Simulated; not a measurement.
Molecule: C$_{2}$H$_{2}$O (charge 0, singlet). SMILES: C=C=O

Atoms: C1, C2, H3, H4, O5. Bonds: C1-C2, C1-H3, C1-H4, C2-O5.

Optimised bond lengths (Å) and angles (degrees) at several levels: HF/def2-TZVP with the program; SVWN5/def2-TZVP with the program; PBE/def2-TZVP with the program; PBE0/def2-TZVP with the program; MP2/def2-TZVP with the program.

```tsv
coordinate	HF/def2-TZVP	SVWN5/def2-TZVP	PBE/def2-TZVP	PBE0/def2-TZVP	MP2/def2-TZVP
C1-C2	1.303	1.305	1.315	?	1.316
C1-H3	1.070	1.090	1.087	?	1.078
C2-O5	1.134	1.162	1.171	?	1.167
C2-C1-H3	119.0	119.9	119.7	?	119.1
H3-C1-H4	121.9	120.3	120.5	?	121.8
```

Question: What belongs in the gaps?

Answer: 
- C1-C2, PBE0/def2-TZVP: 1.307
- C1-H3, PBE0/def2-TZVP: 1.080
- C2-O5, PBE0/def2-TZVP: 1.156
- C2-C1-H3, PBE0/def2-TZVP: 119.5
- H3-C1-H4, PBE0/def2-TZVP: 121.0
